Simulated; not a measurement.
Input:

Input:
```yaml
crystal:
  periodic: [false, false, false]
  atoms:
    - {symbol: F, position_ang: [0.97924452, -0.02672982, 0.04269701]}
    - {symbol: F, position_ang: [-0.94538940, 0.03960421, -0.03450701]}
basis:
  gaussian:
    orbitals: def2-TZVP
hamiltonian:
  xc: b3lyp
  dispersion: d3bj
magnetization: {spin_polarized: true, initial_magnetization: 2}
relax: {f_tol: 0.002, max_steps: 150}
```

Question: What final total energy does it print?

Answer: -199.54344 Eh (B3LYP-D3(BJ)/def2-TZVP). The basis has 62 functions. This is the relaxed triplet of F2, an excited state; the ground state is a singlet. The unrestricted solution breaks the symmetry between the two atoms (Mulliken charges ±0.056 e).
